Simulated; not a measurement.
**Worked example: the step energy**

An elementary step of C$_{3}$H$_{7}$F, closed shell (C₃H₇F (CC(C)F) → C₃H₆ (C=CC) + HF; F–C, C–H broken or loosened, F–H formed or tightened). “Start” and “end” are the PBE0-D4/def2-TZVP structures reached by relaxing down either side of its saddle point, with the molecules still in contact.

Basis: def2-TZVPP and def2-QZVPP; cores frozen in the correlated methods.

Energies in eV:

| quantity | end | start |
| --- | --- | --- |
| Hartree–Fock, triple zeta (X = 3) | -5910.01107 | -5910.66984 |
| Hartree–Fock, quadruple zeta (X = 4) | -5910.28835 | -5910.94444 |
| MP2 correlation, X = 3 | -21.32298 | -21.18376 |
| MP2 correlation, X = 4 | -22.90774 | -22.75900 |
| CCSD(T) correlation, X = 3 | -23.08137 | -22.96795 |

Q: Work out the step energy at the basis limit: extrapolate Hartree–Fock as E(X) = E∞ + A exp(−7.88 √X) and the MP2 correlation as E(X) = E∞ + B X^−2.97 (the exponents that Neese and Valeev fitted for def2-TZVPP and QZVPP), then add CCSD(T) − MP2 in triple zeta.

A: Each step is linear, so take the differences first (end − start): Hartree–Fock 0.65877 (X = 3) and 0.65609 (X = 4); MP2 correlation -0.13922 and -0.14874; CCSD(T) correlation -0.11342.
Two points give E∞ = E(4) + w [E(4) − E(3)], with w = 1/(exp(7.88 (2 − √3)) − 1) = 0.1377 for Hartree–Fock and w = 1/((4/3)^2.97 − 1) = 0.7407 for the correlation.
Hartree–Fock: 0.65609 + 0.1377 × (-0.00268) = 0.6557 eV.
MP2 correlation: -0.14874 + 0.7407 × (-0.00952) = -0.1558 eV.
CCSD(T) − MP2: -0.11342 − (-0.13922) = 0.0258 eV.
Sum: 0.6557 + (-0.1558) + 0.0258 = 0.5257 eV, or 12.12 kcal/mol. Plain CCSD(T) in triple zeta gives 0.5454 eV, so the larger basis shifts the result by -0.0197 eV.

No T1 diagnostic of these runs exceeds 0.019.

For scale, one of the runs: CCSD(T)/def2-TZVPP, 222 basis functions, launched by `dft run in.yaml --threads 4 --pin off --events-out ev --progress --plain --max-ram 9574MiB`. Time: 23 s of wall clock on 4 CPU threads of an Intel Xeon 6975P-C; the host was shared. Peak host memory: 4.2 GiB.
